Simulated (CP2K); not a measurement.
# A workflow on CH3NOS (SMILES [H]/N=C(/O)S)

We compute a geometry optimisation (MNDOD), then the harmonic vibrations of CH3NOS. 

The results are computed with CP2K 2026.2.

3 further runs of the same task are left out: 1 that didn't finish, 2 set aside as unsound or not needed.

**1. The molecule**

The species is CH3NOS (7 atoms), meant as a singlet with charge 0. SMILES: `[H]/N=C(/O)S`. All atoms were displaced at random from a relaxed shape. The run starts from this shape.

Bond lengths: N1–C2 1.226 Å, C2–O3 1.339 Å, C2–S4 1.863 Å, N1–H5 1.019 Å, O3–H6 0.909 Å, S4–H7 1.283 Å. Angles: N1–C2–O3 120.8°, N1–C2–S4 128.6°, O3–C2–S4 110.5°, C2–N1–H5 117.7°, C2–O3–H6 111.9°, C2–S4–H7 96.6°.

**2. A geometry optimisation at MNDOD (run 1)**

The input, molecule.pdb:

```
HETATM    1 N    MOL A   1      -0.984  -0.440   0.392  1.00  0.00           N
HETATM    2 C    MOL A   1       0.150  -0.017   0.195  1.00  0.00           C
HETATM    3 O    MOL A   1       1.097  -0.131   1.135  1.00  0.00           O
HETATM    4 S    MOL A   1       0.859   0.727  -1.359  1.00  0.00           S
HETATM    5 H    MOL A   1      -1.660  -0.353  -0.366  1.00  0.00           H
HETATM    6 H    MOL A   1       0.763  -0.458   1.915  1.00  0.00           H
HETATM    7 H    MOL A   1      -0.218   0.672  -2.054  1.00  0.00           H
END
```

The input, gas.inp:

```
&GLOBAL
 PROJECT gas
 RUN_TYPE GEO_OPT
 PRINT_LEVEL LOW
&END GLOBAL
&FORCE_EVAL
 METHOD QS
 &DFT
  CHARGE 0
  MULTIPLICITY 1
  &QS
   METHOD MNDOD
   EPS_DEFAULT 1.0E-10
   &SE
    &COULOMB
     CUTOFF [angstrom] 50
     RC_RANGE [angstrom] 0
    &END COULOMB
    &EXCHANGE
     CUTOFF [angstrom] 50
     RC_RANGE [angstrom] 0
    &END EXCHANGE
   &END SE
  &END QS
  &POISSON
   PERIODIC NONE
   POISSON_SOLVER ANALYTIC
  &END POISSON
  &SCF
   SCF_GUESS ATOMIC
   EPS_SCF 1.0E-07
   MAX_SCF 100
   ADDED_MOS 2
   &DIAGONALIZATION
    ALGORITHM STANDARD
   &END DIAGONALIZATION
   &MIXING
    METHOD DIRECT_P_MIXING
    ALPHA 0.4
   &END MIXING
  &END SCF
  # extra output
  &PRINT
   &MOMENTS
    PERIODIC F
    REFERENCE COM
    MAX_MOMENT 1
   &END MOMENTS
   &MULLIKEN OFF
   &END MULLIKEN
   &HIRSHFELD OFF
   &END HIRSHFELD
  &END PRINT
 &END DFT
 &SUBSYS
  &CELL
   ABC [angstrom] 12.8 11.2 14
   PERIODIC NONE
  &END CELL
  &TOPOLOGY
   COORD_FILE_NAME molecule.pdb
   COORD_FILE_FORMAT PDB
   CONN_FILE_FORMAT OFF
   &CENTER_COORDINATES
   &END CENTER_COORDINATES
  &END TOPOLOGY
 &END SUBSYS
&END FORCE_EVAL
# ionic moves
&MOTION
 &GEO_OPT
  OPTIMIZER BFGS
  MAX_ITER 100
  MAX_FORCE 1.0E-04
  RMS_FORCE 6.7E-05
 &END GEO_OPT
 &PRINT
  &TRAJECTORY
   &EACH
    GEO_OPT 1
   &END EACH
  &END TRAJECTORY
  &FORCES ON
   &EACH
    GEO_OPT 1
   &END EACH
  &END FORCES
  &RESTART OFF
  &END RESTART
  &RESTART_HISTORY OFF
  &END RESTART_HISTORY
 &END PRINT
&END MOTION
```

On the command line:

```
OMP_NUM_THREADS=1 cp2k.psmp -i gas.inp > gas.out 2>&1
```

The log of the run:

```text
CP2K| version string:                                       CP2K version 2026.2
[...]
 GLOBAL| Method name                                                        CP2K
[...]
 GLOBAL| Run type                                                        GEO_OPT
[...]
                             - Atoms:                                          7
[...]
                             - Spherical basis functions:                     24
[...]
 Number of electrons:                                                         24
[...]
     1 P_Mix/Diag. 0.40E+00    0.0     0.76854951       -26.7401815716 -2.67E+01
[...]
  *** SCF run converged in    19 steps ***
[...]
 ENERGY| Total FORCE_EVAL ( QS ) energy [hartree]            -32.615692196277124
[...]
 OPT| Step number                                                              0
[...]
 OPT| Total energy [hartree]                                      -32.6156921963
[...]
 OPT| Step number                                                              8
[...]
 OPT| Total energy [hartree]                                      -32.6345030117
[...]
 OPT| Step number                                                              9
[...]
 OPT| Total energy [hartree]                                      -32.6345030813
[...]
 ***                    GEOMETRY OPTIMIZATION COMPLETED                      ***
[...]
     8 DIIS/Diag.  0.17E-06    0.0     0.00000008       -32.6345030813 -1.43E-12
  *** SCF run converged in     8 steps ***
  Core-core repulsion energy [eV]:                           1476.69417849873889
  Core Hamiltonian energy [eV]:                             -1446.38896762887725
  Two-electron integral energy [eV]:                        -1836.67040236373941
  Electronic energy [eV]:                                   -2364.72416881074741
  Total energy [eV]:                                         -888.02999031200807
  Atomic reference energy [eV]:                               886.88364344049864
  Heat of formation [kcal/mol]:                               -26.43538895686061
[...]
 SE_DIPOLE| Moment [Debye]          0.45541316      -0.26669528       1.08670547
 SE_DIPOLE| Derivative [a.u.]       0.00000000       0.00000000       0.00000000
 ENERGY| Total FORCE_EVAL ( QS ) energy [hartree]            -32.634503081255332
[...]
```

It took 2 s on 1 thread of Intel Xeon Platinum 8259CL at 2.50GHz (Skylake/Cascade Lake), shared host; peak memory 0.19 GiB.

The path in brief:

```tsv
step	energy from the first frame kept (eV)	largest force (eV/Å)
1	0.0000	1.3609
2	-0.0441	0.3441
3	-0.0487	0.1364
4	-0.0499	0.0562
5	-0.0512	0.0630
6	-0.0513	0.0236
7	-0.0513	0.0116
8	-0.0513	0.0081
9	-0.0513	0.0027
10	-0.0513	0.0027
```

After the run. Bond lengths: N1–C2 1.304 Å, C2–O3 1.358 Å, C2–S4 1.769 Å, N1–H5 1.002 Å, O3–H6 0.951 Å, S4–H7 1.336 Å. Angles: N1–C2–O3 117.7°, N1–C2–S4 132.0°, O3–C2–S4 110.3°, C2–N1–H5 115.4°, C2–O3–H6 114.2°, C2–S4–H7 102.2°.

**3. Vibrational wavenumbers at MNDOD (run 2)**

The input, molecule.pdb:

```
HETATM    1 N    MOL A   1       5.649   5.012   7.489  1.00  0.00           N
HETATM    2 C    MOL A   1       6.847   5.450   7.219  1.00  0.00           C
HETATM    3 O    MOL A   1       7.785   5.367   8.197  1.00  0.00           O
HETATM    4 S    MOL A   1       7.543   6.171   5.761  1.00  0.00           S
HETATM    5 H    MOL A   1       4.985   5.090   6.743  1.00  0.00           H
HETATM    6 H    MOL A   1       7.469   4.988   9.010  1.00  0.00           H
HETATM    7 H    MOL A   1       6.500   6.179   4.926  1.00  0.00           H
END
```

The input, qs.inp:

```
&GLOBAL
   PROJECT_NAME qs
   RUN_TYPE VIBRATIONAL_ANALYSIS
   PRINT_LEVEL LOW
&END GLOBAL

&FORCE_EVAL
   METHOD Quickstep
   &DFT
      &QS
         METHOD MNDOD
         EPS_DEFAULT 1.0E-10
         &SE
            &COULOMB
               CUTOFF [angstrom] 50
               RC_RANGE [angstrom] 0
            &END COULOMB
            &EXCHANGE
               CUTOFF [angstrom] 50
               RC_RANGE [angstrom] 0
            &END EXCHANGE
         &END SE
      &END QS
      &POISSON
         PERIODIC NONE
         POISSON_SOLVER ANALYTIC
      &END POISSON
      &SCF
         SCF_GUESS ATOMIC
         EPS_SCF 1.0E-08
         MAX_SCF 100
         ADDED_MOS 2
         &DIAGONALIZATION
            ALGORITHM STANDARD
         &END DIAGONALIZATION
         &MIXING
            METHOD DIRECT_P_MIXING
            ALPHA 0.4
         &END MIXING
      &END SCF
      &PRINT
         &MOMENTS
            PERIODIC F
            REFERENCE COM
            MAX_MOMENT 1
         &END MOMENTS
         &MULLIKEN OFF
         &END MULLIKEN
         &HIRSHFELD OFF
         &END HIRSHFELD
      &END PRINT
   &END DFT
   &SUBSYS
      &CELL
         ABC 12.8 11.2 14.1
         PERIODIC NONE
      &END CELL
      &TOPOLOGY
         COORD_FILE_NAME molecule.pdb
         COORD_FILE_FORMAT PDB
         CONN_FILE_FORMAT OFF
         &CENTER_COORDINATES
         &END CENTER_COORDINATES
      &END TOPOLOGY
   &END SUBSYS
&END FORCE_EVAL

&VIBRATIONAL_ANALYSIS
   DX 0.01
   INTENSITIES T
   NPROC_REP 1
   &PRINT
      &PROGRAM_RUN_INFO ON
      &END PROGRAM_RUN_INFO
   &END PRINT
&END VIBRATIONAL_ANALYSIS
```

On the command line:

```
OMP_NUM_THREADS=1 cp2k.psmp qs.inp > qs.out
```

The log of the run:

```text
CP2K| version string:                                       CP2K version 2026.2
[...]
 GLOBAL| Method name                                                        CP2K
[...]
 GLOBAL| Run type                                           VIBRATIONAL_ANALYSIS
[...]
                             - Atoms:                                          7
[...]
                             - Spherical basis functions:                     24
[...]
  Dipole moment [Debye]
    X=   -0.00570070 Y=   -0.00429717 Z=    0.00056778     Total=     0.00716143
 VIB|
[...]
 VIB|Frequency (cm^-1)  1.7528130300E+02    3.6290379062E+02    4.2191207704E+02
 VIB|IR int (KM/Mole)   7.6768228203E+00    3.6334244327E-01    1.2289847880E+02
[...]
 VIB|Frequency (cm^-1)  1.4155752755E+03    1.6151856770E+03    1.8752001263E+03
 VIB|IR int (KM/Mole)   9.4243519957E+01    6.4392931573E+01    2.2943699990E+02
[...]
 VIB|Frequency (cm^-1)  2.9750111618E+03    3.5867264430E+03    3.9537908007E+03
 VIB|IR int (KM/Mole)   4.9252376546E+00    1.0985004638E+01    9.0413170247E+01
[...]
```

It took 3.9 s on 1 thread of Intel Xeon Platinum 8259CL at 2.50GHz (Skylake/Cascade Lake), shared host; peak memory 0.19 GiB.

**4. What came out**

```
                                 quantity           value
    run 1, MNDOD: total energy at the end    -32.63450 Eh
              run 1, MNDOD: dipole moment          1.21 D
          run 1, MNDOD: heat of formation  -26.4 kcal/mol
 run 2, MNDOD: lowest harmonic wavenumber        175 cm⁻¹
run 2, MNDOD: highest harmonic wavenumber       3954 cm⁻¹
          run 2, MNDOD: zero-point energy    127.6 kJ/mol
```

**Reading.** The optimisation (run 1, MNDOD) took 9 steps. All 15 modes (run 2, MNDOD) are real, so the shape is a minimum at this level.
